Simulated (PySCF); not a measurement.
**Orbital energies, ionisation energy and electron affinity**

Species: 2-cyclopenten-1-one, C₅H₆O.
Geometry (PBE0-D3(BJ)/def2-SVP, Å), atoms numbered from 1 in this order:
```
atom  x, y, z in Å
O1    -2.243    1.149   -0.200
C2    -1.137    0.676   -0.113
C3     0.152    1.406   -0.124
C4     1.170    0.541    0.004
C5     0.720   -0.887    0.118
C6    -0.805   -0.809    0.033
H7     0.215    2.490   -0.222
H8     2.227    0.819    0.027
H9     1.165   -1.500   -0.685
H10    1.076   -1.330    1.064
H11   -1.224   -1.352   -0.828
H12   -1.315   -1.201    0.926
```

Level: CAM-B3LYP/def2-SVPD (PySCF). Frontier orbitals with their largest atomic shares (Löwdin; up to four atoms above 4 %):

```csv
orbital,ε (eV),main atoms
HOMO−3,-12.13,"C5 26 %, C4 25 %, C6 24 %, H8 8 %"
HOMO−2,-11.68,"C6 26 %, O1 17 %, H11 11 %, H12 11 %"
HOMO−1,-9.30,"C3 30 %, C4 27 %, O1 16 %, C5 9 %"
HOMO,-8.63,?
LUMO,-0.27,"C4 30 %, C2 20 %, O1 18 %, C3 16 %"
LUMO+1,1.30,"C5 19 %, C4 18 %, H9 11 %, H10 11 %"
LUMO+2,1.95,"H8 18 %, C6 16 %, C4 12 %, C2 10 %"
```

Problem. What vertical ionisation energy does ΔSCF give, and how far is −ε(HOMO) from it?

Solution. ΔSCF: 9.40 eV (907 kJ/mol; threshold wavelength 132 nm); ⟨S²⟩ of the doublet left behind is 0.759, against 0.75 for a pure doublet. −ε(HOMO) is 8.63 eV, 0.77 eV below it. In exact Kohn–Sham theory the two would be equal; CAM-B3LYP (range-separated hybrid) falls short of its own ΔSCF value by 8 %.

Problem. On which atoms does the HOMO lie?

Solution. O1 (ketone oxygen) 60 %, C2 (ketone carbonyl carbon) 12 %, C6 (sp3 carbon next to a carbonyl) 11 %, C3 (alkene CH carbon) 9 %, so more than half of it is on one atom. The HOMO−1 lies 0.67 eV lower.

Problem. And the vertical electron affinity, the fundamental gap, Mulliken's electronegativity and the hardness (with the factor ½)?

Solution. EA = -0.50 eV by ΔSCF (−ε(LUMO) = 0.27 eV); a negative value means that the added electron isn't bound at this geometry and level, and the number then depends on the basis. IE − EA = 9.90 eV against an orbital gap of 8.36 eV; (IE + EA)/2 = 4.45 eV; (IE − EA)/2 = 4.95 eV. Parr's electrophilicity index (IE + EA)²/[8(IE − EA)] is 1.00 eV.

Problem. With α = 59.7 au, estimate the like-pair dispersion coefficient by London's formula C6 = (3/4)α²I.

Solution. I = 0.3454 Eh, so C6 ≈ 923 au, a rough estimate.

Problem. What kinetic energy would electrons from this vertical process carry with Lyman-α light (10.199 eV)?

Solution. 10.20 − 9.40 = 0.80 eV.

Isolated species at its PBE0-D3(BJ)/def2-SVP geometry, gas phase.

Time and hardware: the TDDFT CAM-B3LYP/def2-SVPD run behind this (12 atoms in its input) took 70 s (wall time) on one thread (processor not recorded).
